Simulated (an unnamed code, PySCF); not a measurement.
Dimer: C2H4 (SMILES C=C) (first 6 atoms) with C2H2 (SMILES C#C); geometry from B3LYP-D3(BJ)/def2-TZVP, rigid monomers moved along the line of their centres of mass till C2···H9 is 4.97 Å.
(charge 0, multiplicity 1):
```xyz
10

C     -0.7172    -0.1881    -0.1177
C      0.6038    -0.0871    -0.1616
H     -1.3570     0.6850    -0.1639
H     -1.2126    -1.1480    -0.0357
H      1.2435    -0.9603    -0.1174
H      1.0992     0.8726    -0.2454
C      0.1367     0.3317     5.8325
C      0.1792     0.4305     7.0252
H      0.0990     0.2442     4.7714
H      0.2171     0.5178     8.0835
```

Interaction energies are E(AB) − E(A) − E(B) at the monomers' geometry in the complex; basis-set methods are counterpoise corrected.

Correlated levels freeze the cores. CBS: X⁻³ extrapolation of the correlation energy, Hartree–Fock from the larger set.

Codes used: the unnamed code with Gaussian orbitals; PySCF for the dispersion terms. Each number belongs to the level named beside it.

PBE/def2-TZVPPD gives -0.18 kcal/mol for the interaction energy.

### Question
Where do these levels fall relative to PBE: PBE-D3(BJ)/def2-TZVPPD, r2SCAN/def2-TZVPPD, B3LYP/def2-TZVPPD, wB97M-V/def2-TZVPPD, MP2/CBS(aug-cc-pVDZ, aug-cc-pVTZ), MP2/CBS(aug-cc-pVDZ, aug-cc-pVTZ) + ΔCCSD(T)/aug-cc-pVDZ.

### Answer
PBE-D3(BJ)/def2-TZVPPD -0.07; r2SCAN/def2-TZVPPD 0.01; B3LYP/def2-TZVPPD 0.04; wB97M-V/def2-TZVPPD -0.06; MP2/CBS(aug-cc-pVDZ, aug-cc-pVTZ) -0.07; MP2/CBS(aug-cc-pVDZ, aug-cc-pVTZ) + ΔCCSD(T)/aug-cc-pVDZ -0.05 kcal/mol. 2 of 6 lie above PBE; the widest gap is to MP2/CBS(aug-cc-pVDZ, aug-cc-pVTZ).
